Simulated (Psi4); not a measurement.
# UHF/def2-TZVP (sweep point 8) run of C2H3Si (SMILES [C]#C[SiH3]), part 2 of 2

Psi4 1.11. Earlier steps stand in the parts before.

**3. The quartet, same level**

Input file c2h3si.dat:

```
memory 1600 MB

molecule {
  0 4
  C      1.099800    -1.943700     1.067500
  C      0.563900    -0.994100     0.538900
  Si    -0.246300     0.437400    -0.257000
  H     -1.451000    -0.035700    -0.979200
  H      0.706200     1.059100    -1.207200
  H     -0.630600     1.412800     0.790800
  symmetry c1
}

set {
  basis def2-TZVP
  reference uhf
  puream true
  scf_type pk
  maxiter 150
}

result, w = energy('hf', return_wfn=True)
```

On the command line:

```sh
psi4 -n 1 c2h3si.dat c2h3si.out
```

c2h3si.out:

```text
Psi4 1.11 release

   => Loading Basis Set <=

    Name: DEF2-TZVP
    Role: ORBITAL
    Keyword: BASIS

         ---------------------------------------------------------
                                   SCF
                              UHF Reference
                        1 Threads,   1525 MiB Core
         ---------------------------------------------------------

  ==> Geometry <==

    Molecular point group: c1
    Full point group: C1

    Geometry (in Angstrom), charge = 0, multiplicity = 4:

       Center              X                  Y                   Z               Mass
    ------------   -----------------  -----------------  -----------------  -----------------
         C            0.887301180018    -1.569862202814     0.873315794997    12.000000000000
         C            0.351401180018    -0.620262202814     0.344715794997    12.000000000000
         SI          -0.458798819982     0.811237797186    -0.451184205003    27.976926534650
         H           -1.663498819982     0.338137797186    -1.173384205003     1.007825032230
         H            0.493701180018     1.432937797186    -1.401384205003     1.007825032230
         H           -0.843098819982     1.786637797186     0.596615794997     1.007825032230

  Running in c1 symmetry.

  Rotational constants: A =      2.83306  B =      0.17634  C =      0.17634 [cm^-1]
  Rotational constants: A =  84933.10492  B =   5286.56458  C =   5286.56262 [MHz]
  Nuclear repulsion =   76.367132930564821

  Charge       = 0
  Multiplicity = 4
  Electrons    = 29
  Nalpha       = 16
  Nbeta        = 13

  ==> Algorithm <==

  SCF Algorithm Type is PK.
  DIIS enabled.
  MOM disabled.
  Fractional occupation disabled.
  Guess Type is SAD.
  Energy threshold   = 1.00e-06
  Density threshold  = 1.00e-06
  Integral threshold = 1.00e-12

  ==> Primary Basis <==

  Basis Set: DEF2-TZVP
    Blend: DEF2-TZVP
    Number of shells: 47
    Number of basis functions: 117
    Number of Cartesian functions: 132
    Spherical Harmonics?: true
    Max angular momentum: 3

  ==> Integral Setup <==

  Using in-core PK algorithm.
   Calculation information:
      Number of atoms:                   6
      Number of AO shells:              47
      Number of primitives:             85
      Number of atomic orbitals:       132
      Number of basis functions:       117

      Integral cutoff                 1.00e-12
      Number of threads:                 1

  Performing in-core PK
  Using 47658312 doubles for integral storage.
  We computed 590320 shell quartets total.
  Whereas there are 636756 unique shell quartets.

  ==> DiskJK: Disk-Based J/K Matrices <==

    J tasked:                  Yes
    K tasked:                  Yes
    wK tasked:                  No
    Memory [MiB]:             1144
    Schwarz Cutoff:          1E-12

  Minimum eigenvalue in the overlap matrix is 6.9777501663E-05.
  Reciprocal condition number of the overlap matrix is 1.1870636914E-05.
    Using symmetric orthogonalization.

  ==> Pre-Iterations <==

  SCF Guess: Superposition of Atomic Densities via on-the-fly atomic UHF (no occupation information).

   -------------------------
    Irrep   Nso     Nmo
   -------------------------
     A        117     117
   -------------------------
    Total     117     117
   -------------------------

  ==> Iterations <==

                        Total Energy        Delta E     RMS |[F,P]|

   @UHF iter SAD:  -365.23172561596567   -3.65232e+02   0.00000e+00
   @UHF iter   1:  -365.91770889233624   -6.85983e-01   3.79674e-03 ADIIS/DIIS
   @UHF iter   2:  -366.05681253551433   -1.39104e-01   2.70751e-03 ADIIS/DIIS
   @UHF iter   3:  -366.12995081734056   -7.31383e-02   7.93582e-04 ADIIS/DIIS
   @UHF iter   4:  -366.15267957503499   -2.27288e-02   3.80603e-04 ADIIS/DIIS
   @UHF iter   5:  -366.15823126590624   -5.55169e-03   1.99627e-04 ADIIS/DIIS
   @UHF iter   6:  -366.15972037843869   -1.48911e-03   1.23612e-04 ADIIS/DIIS
   @UHF iter   7:  -366.16053521809590   -8.14840e-04   8.41248e-05 DIIS
   @UHF iter   8:  -366.16107689218103   -5.41674e-04   5.78998e-05 DIIS
   @UHF iter   9:  -366.16136513141976   -2.88239e-04   3.47935e-05 DIIS
   @UHF iter  10:  -366.16149302685960   -1.27895e-04   1.18145e-05 DIIS
   @UHF iter  11:  -366.16150028346476   -7.25661e-06   4.04623e-06 DIIS
   @UHF iter  12:  -366.16150102337059   -7.39906e-07   1.39302e-06 DIIS
   @UHF iter  13:  -366.16150110540298   -8.20324e-08   5.63986e-07 DIIS
  Energy and wave function converged.

  ==> Post-Iterations <==

   @Spin Contamination Metric:   1.246091602E-01
   @S^2 Expected:                3.750000000E+00
   @S^2 Observed:                3.874609160E+00
   @S   Expected:                1.500000000E+00
   @S   Observed:                1.500000000E+00

    Orbital Energies [Eh]
    ---------------------

    Alpha Occupied:

       1A    -68.785321     2A    -11.308027     3A    -11.253547
       4A     -6.133041     5A     -4.239875     6A     -4.239662
       7A     -4.239522     8A     -1.129545     9A     -0.793127
      10A     -0.666253    11A     -0.601855    12A     -0.563235
      13A     -0.505647    14A     -0.492601    15A     -0.463135
      16A     -0.252114

    Alpha Virtual:

      17A      0.109353    18A      0.125842    19A      0.165451
      20A      0.170412    21A      0.184212    22A      0.236375
      23A      0.277124    24A      0.281681    25A      0.283404
      26A      0.310524    27A      0.323870    28A      0.346009
      29A      0.386881    30A      0.413916    31A      0.439739
      32A      0.439969    33A      0.475508    34A      0.492268
      35A      0.506986    36A      0.518847    37A      0.593881
      38A      0.655692    39A      0.657069    40A      0.707835
      41A      0.731279    42A      0.787394    43A      0.788567
      44A      0.924173    45A      0.986426    46A      1.014239
      47A      1.072283    48A      1.080367    49A      1.093466
      50A      1.108657    51A      1.149038    52A      1.161570
      53A      1.252271    54A      1.284638    55A      1.285555
      56A      1.314125    57A      1.315339    58A      1.340789
      59A      1.393516    60A      1.487547    61A      1.504094
      62A      1.580220    63A      1.581577    64A      1.607866
      65A      1.665320    66A      1.708688    67A      1.790963
      68A      1.860566    69A      1.881091    70A      1.897861
      71A      1.903872    72A      1.938966    73A      2.122234
      74A      2.122806    75A      2.128395    76A      2.139147
      77A      2.253534    78A      2.253715    79A      2.315961
      80A      2.397839    81A      2.613882    82A      2.648253
      83A      2.649321    84A      2.767016    85A      2.774285
      86A      2.830945    87A      2.831061    88A      2.842318
      89A      2.994085    90A      3.054015    91A      3.068102
      92A      3.155034    93A      3.167270    94A      3.185280
      95A      3.195445    96A      3.252805    97A      3.253214
      98A      3.341658    99A      3.394318   100A      3.397297
     101A      3.476962   102A      3.496592   103A      3.858821
     104A      3.882624   105A      3.912956   106A      3.922307
     107A      3.927938   108A      4.886915   109A      4.911304
     110A      5.030344   111A      5.091772   112A      6.755803
     113A      6.756623   114A      7.216134   115A     11.895232
     116A     23.048427   117A     23.702966

    Beta Occupied:

       1A    -68.785854     2A    -11.245274     3A    -11.237249
       4A     -6.133683     5A     -4.240858     6A     -4.240165
       7A     -4.239863     8A     -0.976600     9A     -0.750107
      10A     -0.552794    11A     -0.502537    12A     -0.483433
      13A     -0.413299

    Beta Virtual:

      14A      0.011485    15A      0.031982    16A      0.130381
      17A      0.147195    18A      0.167907    19A      0.174181
      20A      0.193762    21A      0.231538    22A      0.282437
      23A      0.287345    24A      0.293921    25A      0.330850
      26A      0.340536    27A      0.375744    28A      0.379338
      29A      0.401760    30A      0.444983    31A      0.454994
      32A      0.504159    33A      0.512586    34A      0.523765
      35A      0.525070    36A      0.589036    37A      0.597851
      38A      0.683964    39A      0.686219    40A      0.732895
      41A      0.742382    42A      0.845018    43A      0.846737
      44A      1.006984    45A      1.049572    46A      1.068455
      47A      1.110326    48A      1.119746    49A      1.126462
      50A      1.135132    51A      1.171786    52A      1.180949
      53A      1.287119    54A      1.288606    55A      1.319580
      56A      1.332776    57A      1.334729    58A      1.354750
      59A      1.430185    60A      1.522334    61A      1.537176
      62A      1.582191    63A      1.586131    64A      1.621671
      65A      1.742463    66A      1.778317    67A      1.837511
      68A      1.891057    69A      1.908411    70A      1.914023
      71A      1.946360    72A      1.978743    73A      2.124185
      74A      2.126906    75A      2.145042    76A      2.191755
      77A      2.257616    78A      2.261525    79A      2.319543
      80A      2.420895    81A      2.627652    82A      2.654228
      83A      2.658904    84A      2.820311    85A      2.824595
      86A      2.866227    87A      2.877568    88A      2.878279
      89A      3.007709    90A      3.086289    91A      3.095840
      92A      3.207581    93A      3.224806    94A      3.236300
      95A      3.245016    96A      3.352044    97A      3.353061
      98A      3.414620    99A      3.455445   100A      3.458480
     101A      3.524182   102A      3.542227   103A      3.917616
     104A      3.932097   105A      3.966064   106A      3.966555
     107A      3.968488   108A      4.936383   109A      4.951640
     110A      5.072386   111A      5.122140   112A      6.755713
     113A      6.756950   114A      7.216340   115A     11.895305
     116A     23.089681   117A     23.723153

    Final Occupation by Irrep:
              A
    DOCC [    13 ]
    SOCC [     3 ]
    NA   [    16 ]
    NB   [    13 ]

  @UHF Final Energy:  -366.16150110540298

   => Energetics <=

    Nuclear Repulsion Energy =             76.3671329305648214
    One-Electron Energy =                -655.5890429596997819
    Two-Electron Energy =                 213.0604089237319840
    Total Energy =                       -366.1615011054029765

  UHF NO Occupations:
  HONO-2 :   14  A 1.0000000
  HONO-1 :   15  A 1.0000000
  HONO-0 :   16  A 1.0000000
  LUNO+0 :   17  A 0.0589459
  LUNO+1 :   18  A 0.0032532
  LUNO+2 :   19  A 0.0012733
  LUNO+3 :   20  A 0.0005195

Computation Completed

Properties will be evaluated at   0.000000,   0.000000,   0.000000 [a0]

Properties computed using the SCF density matrix

 Multipole Moments:

 ------------------------------------------------------------------------------------
     Multipole            Electronic (a.u.)      Nuclear  (a.u.)        Total (a.u.)
 ------------------------------------------------------------------------------------

 L = 1.  Multiply by 2.5417464519 to convert [e a0] to [Debye]
 Dipole X            :          1.9313464           -1.8970314            0.0343150
 Dipole Y            :         -3.4108701            3.3529337           -0.0579363
 Dipole Z            :          1.8861899           -1.8642941            0.0218958
 Magnitude           :                                                    0.0708065

 ------------------------------------------------------------------------------------

	total time  =         10 seconds =       0.17 minutes

    Psi4 run time: 0:00:10.41
```

Wall time 13 s (1 thread of AMD EPYC 7R43 (Zen 3), shared host); peak memory 0.55 GiB.

**4. Results**

This closing draws on all 2 parts.

Level: UHF/def2-TZVP (sweep point 8).

| quantity | value |
| --- | --- |
| doublet: total energy | -366.30705 Eh |
| doublet: dipole moment | 0.40 D |
| doublet: HOMO energy (highest over α and β) | -11.28 eV |
| doublet: LUMO energy (lowest over α and β) | 0.65 eV |
| doublet: ⟨S²⟩ | 1.158 |
| quartet: total energy | -366.16150 Eh |
| quartet: dipole moment | 0.18 D |
| quartet: HOMO energy (highest over α and β) | -6.86 eV |
| quartet: LUMO energy (lowest over α and β) | 0.31 eV |
| quartet: ⟨S²⟩ | 3.875 |
| vertical energy of the quartet above the doublet | 3.961 eV |

What this shows: At this shape the quartet lies 3.96 eV (382 kJ/mol) above the doublet. ⟨S²⟩ (doublet) is 1.16 where a pure doublet has 0.75: the reference is spin-contaminated. ⟨S²⟩ (quartet) is 3.87 where a pure quartet has 3.75: the reference is spin-contaminated.
